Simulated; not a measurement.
# Worked example: the barrier

An elementary step of C3H6F2, singlet (C₃H₅F (C=C(C)F) + HF → C₃H₅F (C=C(C)F) + HF; bonds formed: H1–F7, C5–H6; bonds broken: H1–C2, H6–F7). “Start” is the structure reached by relaxing down from the saddle towards the reactants; PBE0-D4/def2-TZVP structures. The saddle:

```
11
angstrom
H -1.1244 -0.6594 -0.1348
C -0.0802 -1.0503 -0.7040
C 0.5056 0.2171 -0.5282
F 0.6135 0.9775 -1.5898
C 0.5975 0.8494 0.7257
H -0.6349 0.7128 0.8977
F -1.8586 0.0621 0.7987
H -0.1992 -1.3904 -1.7262
H 0.2470 -1.8072 0.0047
H 0.9639 1.8695 0.7269
H 0.9697 0.2187 1.5292
```

Computed with an electronic-structure code (basis: def2-TZVPP and def2-QZVPP); correlated methods freeze the cores.

Energies in eV:

| quantity | saddle | start |
| --- | --- | --- |
| Hartree–Fock, triple zeta (X = 3) | -8598.39677 | -8601.21964 |
| Hartree–Fock, quadruple zeta (X = 4) | -8598.78614 | -8601.60935 |
| MP2 correlation, X = 3 | -28.44107 | -27.80592 |
| MP2 correlation, X = 4 | -30.69479 | -30.04550 |
| CCSD(T) correlation, X = 3 | -30.21255 | -29.63324 |

Problem. Work out the barrier at the basis limit: extrapolate Hartree–Fock as E(X) = E∞ + A exp(−7.88 √X) and the MP2 correlation as E(X) = E∞ + B X^−2.97 (the exponents that Neese and Valeev fitted for def2-TZVPP and QZVPP), then add CCSD(T) − MP2 in triple zeta.

Solution. Each step is linear, so take the differences first (saddle − start): Hartree–Fock 2.82287 (X = 3) and 2.82321 (X = 4); MP2 correlation -0.63515 and -0.64929; CCSD(T) correlation -0.57931.
Two points give E∞ = E(4) + w [E(4) − E(3)], with w = 1/(exp(7.88 (2 − √3)) − 1) = 0.1377 for Hartree–Fock and w = 1/((4/3)^2.97 − 1) = 0.7407 for the correlation.
Hartree–Fock: 2.82321 + 0.1377 × 0.00034 = 2.8233 eV.
MP2 correlation: -0.64929 + 0.7407 × (-0.01414) = -0.6598 eV.
CCSD(T) − MP2: -0.57931 − (-0.63515) = 0.0558 eV.
Sum: 2.8233 + (-0.6598) + 0.0558 = 2.2193 eV, or 51.18 kcal/mol. Plain CCSD(T) in triple zeta gives 2.2436 eV, so the larger basis shifts the result by -0.0243 eV.

T1 diagnostic: at most 0.018.

For scale, one of the runs: CCSD(T)/def2-TZVPP, 239 basis functions, launched by `dft run in.yaml --threads 4 --pin off --events-out ev --progress --plain --max-ram 9574MiB`. Time: 99 s of wall clock on 4 CPU threads of a Oxide Virtual Turin-like; the host was shared. Peak host memory: 5.1 GiB.
